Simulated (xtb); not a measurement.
xtb input:

```bash
xtb mol.xyz --gfn 1 --sp --chrg 0 --uhf 0
```
mol.xyz:
```
8

C      0.01324194     0.81758858    -0.01276392
C      1.51567282     0.64569034    -0.01856739
Cl    -0.83444090    -0.78203684     0.01684244
H     -0.33330320     1.35547911     0.86643399
H     -0.34328722     1.32799722    -0.90426753
H      1.99427262     1.62844639    -0.03651866
H      1.85214717     0.11523649     0.87210240
H      1.84217733     0.08779363    -0.89608378
```

**Question.** What final total energy does it print?

**Answer.** -11.17769 Eh (GFN1-xTB).
